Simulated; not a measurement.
## Ti–CH2⁺, doublet: the ladder up to RCCSDT(Q)

Geometry: that of the Ti–CH2, singlet, kept fixed.

```yaml
atoms:
  - { symbol: Ti, position_ang: [0.0000, 0.0000, 0.4282] }
  - { symbol: C, position_ang: [0.0000, 0.0000, -1.3777] }
  - { symbol: H, position_ang: [0.0000, -0.9236, -1.9600] }
  - { symbol: H, position_ang: [0.0000, 0.9236, -1.9600] }
```

Basis def2-SVP. Only valence electrons are correlated (noble-gas cores frozen), which leaves 9 electrons in 45 orbitals. Prefix R: restricted or restricted open-shell reference; prefix U: unrestricted. Active spaces: frontier = (9e, 9o) about the gap. No spin–orbit coupling is included, and no scalar relativity. The metal's outer-core shells are frozen, which leaves out core–valence correlation.

Full CI isn't at hand for all of this; RCCSDT(Q) serves as the reference, and is uncertain by the last step of the cluster series or more. The frozen core follows each run's orbitals, which can shift R against U totals by a few meV for light atoms and by up to 0.1 eV past Ca.

* UHF ⟨S²⟩: 1.537
* ⟨S²⟩ of the determinant under UCCSD: 0.767
* T1 diagnostic (RCCSD): 0.0528
* largest doubles amplitude (RCCSD): 0.137

| level | E − E(RCCSDT(Q)) (kcal/mol) | share of correlation (%) | wall time |
| --- | --- | --- | --- |
| RHF | 164.42 | 0.00 | – |
| RMP2 | 24.62 | 85.02 | – |
| RCCSD | 11.55 | 92.98 | – |
| RCCSD(T) | 1.89 | 98.85 | 35 s |
| RCCSDT | 0.73 | 99.56 | – |
| CASSCF (frontier space) | 79.20 | 51.83 | – |
| NEVPT2 (frontier space) | 19.52 | 88.13 | 24 s |
| MRCISD (frontier space) | 4.83 | 97.06 | – |
| MRCISD+Q (frontier space) | 0.56 | 99.66 | 28 s |

The correlation energy at RCCSDT(Q), counted from RHF, is -7.130 eV. That run took 1.8 min on 1 thread of Arm Neoverse V1, shared host.

Run but not shown, since their state, orbitals or frozen core can't be matched to the reference's or they repeat it: UHF, UMP2, UCCSD, UCCSD(T), UCCSDT, UCCSDT(Q).

Times hold each run's SCF and search for its determinant on a shared host, so for small cases they say little of a method's own cost; they ran on 1 thread of Arm Neoverse V1.
